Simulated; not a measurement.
# singlet BH3O: levels of theory compared

We compute a comparison of 6 runs (B3LYP/STO-3G, CAM-B3LYP/STO-3G, CCSDT(Q)/STO-3G, CCSDT/STO-3G, CCSDTQ/STO-3G, CCSD/STO-3G) of singlet BH3O. 

The results are computed with an electronic-structure code.

1 further run of the same task is left out (set aside as unsound or not needed).

### Step 1. The system as given

The species is BH3O (5 atoms), meant as a singlet with charge 0. SMILES of the parent species: `[BH2-]O`. The coordinates come from a GFN2-xTB relaxation. That shape belongs to the parent species and isn't relaxed for this state.

Bond lengths: B1–O2 1.527 Å, B1–H3 1.267 Å, B1–H4 1.267 Å, O2–H5 0.963 Å. Angles: B1–O2–H5 108.2°, O2–B1–H3 111.7°, O2–B1–H4 111.8°, H3–B1–H4 109.5°.

### Step 2. The energy at B3LYP/STO-3G (run 1)

Input file molecule.yaml:

```yaml
crystal:
  periodic: [false, false, false]
  atoms:
    - {symbol: B, position_ang: [-0.558550, -0.234200, 0.180320]}
    - {symbol: O, position_ang: [0.255120, 1.054670, 0.280220]}
    - {symbol: H, position_ang: [0.033680, -1.207330, 0.735040]}
    - {symbol: H, position_ang: [-0.823360, -0.530130, -1.022660]}
    - {symbol: H, position_ang: [1.093110, 0.916990, -0.172930]}
basis:
  gaussian:
    orbitals: STO-3G
hamiltonian:
  xc: {name: B3LYP}
accuracy: high
```

The run is started by

```sh
$ dft run molecule.yaml --threads 1 --pin off --max-ram 2610MiB --events-out events.jsonl --progress --plain --runs-dir runs
```

Log:

```text
Warning: RAYON_NUM_THREADS=1 ignored (pool sized by the plan → 1); use --threads N
Functional definition: B3LYP
  name "B3LYP"
  parameter a0 = 0.2
  parameter ax = 0.72
  parameter ac = 0.81
  exchange = (1 - a0 - ax)*slater_x + ax*b88_x + a0*exact_x
  correlation = (1 - ac)*vwn_rpa_c + ac*lyp_c
208 factors; integrals over basis functions are off by at most 5.0e-8 eV
mean field evaluation 1: about -2731.5770 eV, gradient 2.0e1 eV
mean field evaluation 2: about -2692.6564 eV, gradient 8.7e1 eV
mean field evaluation 4: about -2732.8686 eV, gradient 4.7e0 eV
mean field evaluation 8: about -2732.9080 eV, gradient 2.4e-2 eV
mean field evaluation 16: about -2732.9080 eV, gradient 4.9e-7 eV
mean field -2732.90803604 eV, -100.4325178930 hartree, gradient 9.2e-9 eV, S^2 0.000000; 0 other end points of the search recorded, 0 dependent functions left out
reference -2732.90805985 eV, -100.4325187679 hartree; 8, 8 occupied and 5, 5 virtual orbitals, 208 factors
Total energy: -2732.90805985 eV, -100.4325187679 hartree
```

Run time: 0.8 s. Hardware: 1 thread of Arm Neoverse V1, shared host.

### Step 3. The energy at CAM-B3LYP/STO-3G (run 2)

molecule.yaml: that of step 2 with these lines changed.

```diff
@@ -12,3 +12,3 @@
 hamiltonian:
-  xc: {name: B3LYP}
+  xc: {name: CAM-B3LYP}
 accuracy: high
```

The run is started by

```sh
$ dft run molecule.yaml --threads 1 --pin off --max-ram 2610MiB --events-out events.jsonl --progress --plain --runs-dir runs
```

Log:

```text
Warning: RAYON_NUM_THREADS=1 ignored (pool sized by the plan → 1); use --threads N
Functional definition: CAM-B3LYP
  name "CAM-B3LYP"
  parameter alpha = 0.19
  parameter beta = 0.46
  parameter omega = 0.33/bohr
[... 1 set-up line as earlier in the session ...]
  exchange = (1 - alpha - beta)*b88_x + beta*b88_x_sr(omega) + alpha*exact_x + beta*exact_x_lr(omega)
  correlation = (1 - ac)*vwn5_c + ac*lyp_c
208 factors; integrals over basis functions are off by at most 5.0e-8 eV
134 factors; integrals over basis functions are off by at most 1.2e-9 eV
mean field evaluation 1: about -2729.5791 eV, gradient 2.2e1 eV
mean field evaluation 2: about -2729.8163 eV, gradient 2.3e1 eV
mean field evaluation 4: about -2731.2824 eV, gradient 1.6e-1 eV
mean field evaluation 8: about -2731.2388 eV, gradient 2.0e-3 eV
mean field evaluation 16: about -2731.2388 eV, gradient 4.5e-7 eV
mean field -2731.23879120 eV, -100.3711742764 hartree, gradient 1.3e-8 eV, S^2 0.000000; 0 other end points of the search recorded, 0 dependent functions left out
reference -2731.23880279 eV, -100.3711747023 hartree; 8, 8 occupied and 5, 5 virtual orbitals, 208 factors
Total energy: -2731.23880279 eV, -100.3711747023 hartree
```

Run time: 0.83 s. Hardware: 1 thread of Arm Neoverse V1, shared host.

Runs 3 to 4 aren't shown in full; the table further down has their settings and results.

### Step 4. The energy at CCSDTQ/STO-3G (run 5)

Input file job.yaml:

```yaml
crystal:
  periodic: [false, false, false]
  atoms:
    - {symbol: B, position_ang: [-0.558550, -0.234200, 0.180320]}
    - {symbol: O, position_ang: [0.255120, 1.054670, 0.280220]}
    - {symbol: H, position_ang: [0.033680, -1.207330, 0.735040]}
    - {symbol: H, position_ang: [-0.823360, -0.530130, -1.022660]}
    - {symbol: H, position_ang: [1.093110, 0.916990, -0.172930]}
basis:
  gaussian: {orbitals: STO-3G}
magnetization: {spin_polarized: false, initial_magnetization: 0}
correlation: {method: ccsdtq, frozen_orbitals: {B: 1, H: 0, O: 1}}
accuracy: high
scf: {omitted_lower_state_checks: [cluster_reference, increment]}
```

The run is started by

```sh
$ dft run job.yaml --threads 1 --pin off --max-ram 2610MiB --events-out events.jsonl --progress --plain --runs-dir runs
```

Log:

```text
Warning: RAYON_NUM_THREADS=1 ignored (pool sized by the plan → 1); use --threads N
[... 11 lines left out ...]
2 core orbitals not correlated: weight in the atoms' cores, before any rotation towards them, 1.000 or more for the frozen orbitals, at most 0.000 for the correlated occupied ones
[... 36 lines left out ...]
Total energy: -2720.70085835 eV, -99.9839123870 hartree
Checks for a lower state left out: cluster_reference, increment
```

Wall time 2.5 s (1 thread of Arm Neoverse V1, shared host).

### Step 5. The energy at CCSD/STO-3G (run 6)

Input file in.yaml:

```yaml
crystal:
  periodic: [false, false, false]
  atoms:
    - {symbol: B, position_ang: [-0.558550, -0.234200, 0.180320]}
    - {symbol: O, position_ang: [0.255120, 1.054670, 0.280220]}
    - {symbol: H, position_ang: [0.033680, -1.207330, 0.735040]}
    - {symbol: H, position_ang: [-0.823360, -0.530130, -1.022660]}
    - {symbol: H, position_ang: [1.093110, 0.916990, -0.172930]}
basis:
  gaussian:
    orbitals: STO-3G
accuracy: high
correlation:
  method: ccsd
  frozen_orbitals: {B: 1, H: 0, O: 1}
scf:
  omitted_lower_state_checks: [cluster_reference, increment]
```

The run is started by

```sh
$ dft run in.yaml --threads 1 --pin off --max-ram 2610MiB --events-out events.jsonl --progress --plain --runs-dir runs
```

Log, cut to the lines that bear on the results:

```text
Warning: RAYON_NUM_THREADS=1 ignored (pool sized by the plan → 1); use --threads N
Functional definition: HF
  name "HF"
[...]
208 factors; integrals over basis functions are off by at most 5.0e-8 eV
[...]
mean field -2717.81745728 eV, -99.8779493522 hartree, gradient 8.7e-9 eV, S^2 0.000000; 0 other end points of the search recorded, 0 dependent functions left out
2 core orbitals not correlated: weight in the atoms' cores, before any rotation towards them, 1.000 or more for the frozen orbitals, at most 0.000 for the correlated occupied ones
reference -2717.81745728 eV, -99.8779493522 hartree; 6, 6 occupied and 5, 5 virtual orbitals, 208 factors
second order -2.07951552 eV of doubles, -0.00000000 eV of singles
cycle   1  -2.53258074 eV  change   -4.5e-1 eV  update   6.8e-2
[...]
cycle  24  -2.81444797 eV  change  -7.9e-10 eV  update  7.5e-10
Total energy: -2720.63190524 eV, -99.9813784072 hartree
Checks for a lower state left out: cluster_reference, increment
```

Wall time 0.1 s (1 thread of Arm Neoverse V1, shared host).

### Step 6. All runs side by side

```
run             level  frozen core orbitals  energy (Eh)  wall time
  1      B3LYP/STO-3G                     –  -100.432519      0.8 s
  2  CAM-B3LYP/STO-3G                     –  -100.371175     0.83 s
  3   CCSDT(Q)/STO-3G                     2   -99.983950      0.2 s
  4      CCSDT/STO-3G                     2   -99.983963     0.18 s
  5     CCSDTQ/STO-3G                     2   -99.983912      2.5 s
  6       CCSD/STO-3G                     2   -99.981378      0.1 s
```

### Step 7. What came out

| quantity | value |
| --- | --- |
| run 6: total energy | -99.98138 Eh |
| run 6: correlation energy (2 core orbitals frozen) | -103.4 mEh |
| run 6: T1 diagnostic | 0.019 |

In words: Totals of different functionals can't be ranked against each other. In runs 1, 2, 3, 4, 5, 6 the basis is minimal, so the values are rough. All runs together took 4.6 s, the longest 2.5 s.
